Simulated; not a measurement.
## Counterpoise correction, worked out

The pair of HF (SMILES F, atoms 1–2) and C2H3N (SMILES CC#N, atoms 3–8), both closed shells, in one local arrangement (a lower one may exist), relaxed at PBE0-D4/def2-TZVP:

```
8
angstrom
F -2.0712 -0.9499 -2.9379
H -1.5487 -0.7102 -2.1955
C 0.8752 0.4013 1.2407
C 0.0686 0.0316 0.0985
N -0.5702 -0.2613 -0.8064
H 0.4441 1.2746 1.7322
H 0.9127 -0.4253 1.9515
H 1.8895 0.6392 0.9172
```

Computed with an electronic-structure code (basis: def2-TZVPPD); correlated methods freeze the cores.

MP2 total energies in eV:

| system | geometry | basis functions | energy |
| --- | --- | --- | --- |
| pair | pair | all | -6336.10013 |
| HF | as in the pair | all (partner as ghosts) | -2730.37485 |
| C2H3N | as in the pair | all (partner as ghosts) | -3605.33160 |
| HF | as in the pair | its own | -2730.36375 |
| C2H3N | as in the pair | its own | -3605.31498 |
| HF | free (PBE0-D4 minimum) | its own | -2730.37406 |
| C2H3N | free (PBE0-D4 minimum) | its own | -3605.32409 |

(1) Work out the interaction energy with and without the counterpoise correction, the superposition error, and the binding energy from the relaxed fragments.

T1 diagnostic: at most 0.013.

Answers

(1) Without correction: -6336.10013 − (-2730.36375) − (-3605.31498) = -0.42140 eV.
With correction (each fragment in the whole basis): -6336.10013 − (-2730.37485) − (-3605.33160) = -0.39368 eV = -9.08 kcal/mol.
The superposition error is the difference, 0.02772 eV, 7 % of the uncorrected value: each fragment borrows its partner's functions.
Deformation from the free shapes: 0.01031 eV for HF and 0.00911 eV for C2H3N.
Binding energy from relaxed fragments: -0.39368 + 0.01031 + 0.00911 = -0.37426 eV = -8.63 kcal/mol (electronic, without zero-point energy; negative means bound). For comparison, the corrected interaction energy by CCSD(T) at an estimated basis limit (MP2 extrapolated from triple and quadruple zeta, plus CCSD(T) − MP2 in triple zeta) is -0.401 eV.

For scale, one of the runs: CCSD(T)/def2-TZVPPD, 219 basis functions, launched by `dft run in.yaml --threads 4 --pin off --events-out ev --progress --plain --max-ram 9574MiB`. Time: 63 s of wall clock on 4 CPU threads of an Arm Neoverse V1; the host was shared. Peak host memory: 3.6 GiB.
